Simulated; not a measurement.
Job for the program: R-CAM-B3LYP/def2-TZVPPD on HCl (SMILES Cl). Files ending in .json are basis or fitting sets from the Basis Set Exchange.

Input:
```yaml
crystal:
  periodic: [false, false, false]
  atoms:
    - {symbol: Cl, position_ang: [-0.16304302, 0.37938654, -0.10163354]}
    - {symbol: H, position_ang: [0.96354067, -0.22873307, -0.19614664]}
basis:
  gaussian:
    orbitals: def2-TZVPPD.json
hamiltonian:
  xc: {name: CAM-B3LYP}
scf: {lower_state_search: off}
```

The head of its log:

```
WARN dft: RAYON_NUM_THREADS=1 ignored (pool sized by the plan → 1); use --threads N
Functional definition: CAM-B3LYP
these checks for a lower state are left out or cut short: stability, starts, cluster_reference, orbital_swaps, neighbouring_geometries, increment
integrals: 0.01 GiB planned
393 factors; their error is unknown
integrals: 0.04 GiB planned
96 factors; integrals over basis functions are off by at most 7.9e-5 eV
mean field: 0.14 GiB planned
mean field evaluation 1: about -12539.6246 eV, gradient 1.0e1 eV
mean field evaluation 2: about -12539.7746 eV, gradient 8.4e0 eV
```

Give the final energy of this run.

-460.8337 hartree.
